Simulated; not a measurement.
`FC1=CCC1`. The species carries charge 0 and has multiplicity 1.

```xyz
10

F    -1.316    1.799    0.864
C    -0.631    0.822    0.291
C    -0.575    0.353   -0.950
C     0.446   -0.690   -0.541
C     0.353   -0.112    0.907
H    -1.053    0.599   -1.887
H     0.117   -1.728   -0.625
H     1.433   -0.586   -0.997
H     1.272    0.342    1.284
H    -0.046   -0.800    1.655
```

Problem. What are the harmonic wavenumbers in cm⁻¹ at PBE0-D4/def2-TZVP (finite differences of forces, unscaled)? (Best estimate.)

Solution. The program gave: 253, 423, 455, 673, 789, 879, 904, 941, 1004, 1044, 1100, 1167, 1183, 1213, 1248, 1350, 1463, 1491, 1742, 3065, 3074, 3111, 3126, 3250.

Problem. Is this a minimum?

Solution. Yes, all 24 modes are real.

Problem. Give the ideal-gas thermochemistry at 298.15 K and 1 bar (rigid rotor, harmonic oscillator; point group Cs, symmetry number 1).

Solution. Zero-point energy 209.0 kJ/mol; H(298) − E = 223.1 kJ/mol; entropy 286.5 J/(mol·K), of which translation 162.2, rotation 104.3, vibration 20.0; G(298) − E = 137.7 kJ/mol.

Problem. And at 400, 500, 600, 800 and 1000 K?

Solution. 
```json
{"T (K)": "400", "H − E (kJ/mol)": "231.8", "S (J/mol/K)": "311.4", "G − E (kJ/mol)": "107.2"}
{"T (K)": "500", "H − E (kJ/mol)": "242.5", "S (J/mol/K)": "335.2", "G − E (kJ/mol)": "74.9"}
{"T (K)": "600", "H − E (kJ/mol)": "255.0", "S (J/mol/K)": "357.9", "G − E (kJ/mol)": "40.2"}
{"T (K)": "800", "H − E (kJ/mol)": "284.0", "S (J/mol/K)": "399.6", "G − E (kJ/mol)": "-35.6"}
{"T (K)": "1000", "H − E (kJ/mol)": "317.2", "S (J/mol/K)": "436.5", "G − E (kJ/mol)": "-119.3"}
```

Wall times of runs on this molecule (10 atoms): PBE0-D4/def2-TZVP relaxation, 41 s; PBE0-D4/def2-TZVP vibrational analysis, 5 min. They ran on 2 threads (processor not recorded). The program was a development build.
